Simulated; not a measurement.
Worked example: the enthalpy of C3H4O2 → CO2 + C2H4

Species: C3H4O2 (2-oxetanone) `O=C1CCO1`, singlet; CO2 (carbon dioxide) `O=C=O`, singlet; C2H4 `C=C`, singlet. 

Shapes, held fixed at every level: PBE0-D4/def2-TZVP. Programs: an electronic-structure code. The zero-point and thermal terms to 298 K, harmonic and unscaled (PBE0-D4/def2-TZVP), stand in the table.

At r2SCAN0-D4/def2-TZVPP; 1 Eh = 2625.50 kJ/mol:

```
species  energy (Eh)  H(298 K) − E (kJ/mol)  tabulated ΔfH (kJ/mol)
 C3H4O2  -267.088125                  195.0                  -282.9
    CO2  -188.544201                   40.6                  -393.5
   C2H4   -78.555227                  144.6                   +52.6
```

Problem. Work out the reaction enthalpy at 298 K from the calculation and from the table of heats.

Solution. 
1. Electronic: (-188.544201) + (-78.555227) − [(-267.088125)] = -0.011303 Eh = -29.7 kJ/mol.
2. Zero-point and thermal: (40.6) + (144.6) − [(195.0)] = -9.8 kJ/mol.
3. Computed ΔH = -39.5 kJ/mol.
4. From the heats of formation (Active Thermochemical Tables, CRC Handbook of Chemistry and Physics): (-393.5) + (52.6) − [(-282.9)] = -58.0 kJ/mol.
5. Computed less tabulated: +18.5 kJ/mol. Tabulated heats carry uncertainties of their own.

Wall times with 3 to 9 atoms in the input: r2SCAN0-D4/def2-TZVPP single point (3 runs), 1 to 2.9 s each; PBE0-D4/def2-TZVP vibrational analysis (3 runs), 8.5 to 71 s each. They ran on 2 to 4 threads of AMD EPYC 7R13 or Arm Neoverse V1. Each time covers all that its run computed. The hosts were shared with other jobs. The program was a development build.
